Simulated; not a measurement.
Molecule: difluoroborane, sum formula BHF2, net charge 0, singlet state. SMILES: B(F)F
Geometry: optimised at B3LYP-D3(BJ)/def2-TZVP.

Quantity: vertical ionisation energy (to the doublet state of charge +1; each state is the SCF solution reached for its spin), in eV. Cores are frozen in the correlated levels unless marked. UHF or UKS for open shells. Spin-orbit coupling is left out. Non-relativistic. CBS(X,Y): correlation extrapolated as X^-3; Hartree-Fock from the larger set. The bracket is a focal-point correction in the basis named.

```json
[
 {"level": "HF/aug-cc-pVTZ", "program": "unnamed code", "vertical ionisation energy (eV)": "14.14"},
 {"level": "HF/aug-cc-pVQZ", "program": "unnamed code", "vertical ionisation energy (eV)": "14.14"},
 {"level": "PBE/def2-TZVPD", "program": "unnamed code", "vertical ionisation energy (eV)": "13.53"},
 {"level": "r2SCAN/def2-TZVPD", "program": "unnamed code", "vertical ionisation energy (eV)": "13.75"}
]
```

Q: Estimate the value at RI-MP2/CBS(aug-cc-pVTZ,aug-cc-pVQZ)+[CCSD(T)-MP2]/aug-cc-pVTZ as computed with an electronic-structure code.

A: 14.56 eV, so r2SCAN/def2-TZVPD differs from it by -0.81 eV.
